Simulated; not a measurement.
PBE against FCI for SiH2, multiplicity 1. Each level is taken at its own relaxed geometries (where no basis is named, cc-pVDZ; correlated levels with the program's default frozen cores; DFT functionals carry a dispersion term only where D3 is named).

The structure compared is the lowest at FCI among those that both levels reach and that pass the checks made (modes over 15 cm⁻¹, clear bonding, no singlet with degenerate open orbitals and, where defined, T1 under 0.022 for singlets or 0.03 for open shells and <S²> within 0.1 of the pure value). Its geometry at FCI:

```xyz
3

Si     0.0184    -0.0099     0.7078
H     -0.0889    -1.0983    -0.3673
H      0.0705     1.1082    -0.3405
```
Charge 0, spin multiplicity 1.

```tsv
quantity	PBE	CCSD(T)	FCI	PBE − FCI
mean Si–H bond (Å)	1.556	1.533	1.534	+0.022
highest mode (cm⁻¹)	1965	2055	2052	-88
harmonic zero-point energy (kcal/mol)	6.98	7.34	7.33	-0.35
```

The ab initio and DFT runs are restricted. FCI started from a stationary point reached with frozen-core CCSD(T)/cc-pVDZ. Only some starts were tried; other isomers or loose complexes may lie lower. Modes are matched by rank, not by symmetry. 

Full CI is exact within this basis and frozen core, and small bases are far from the limit. Differences are taken before rounding.
CCSD(T): The log notes that the restricted HF determinant, a minimum among restricted ones, is lowered by spin polarisation, as is common in HF with low-lying triplets, stretched bonds or diradicals.
FCI: Full CI is exact only within this basis and frozen core, and gives the lowest state of the symmetry of its starting determinant.
Bonds are judged by distance (1.2 times the sum of covalent radii, 1.32 for bridging hydrogen, 1.5 where pieces are held stiffly; atoms across a flat four-ring of two O, N, S or halogen bridges, and doubly bridged s-block atoms, are not joined).
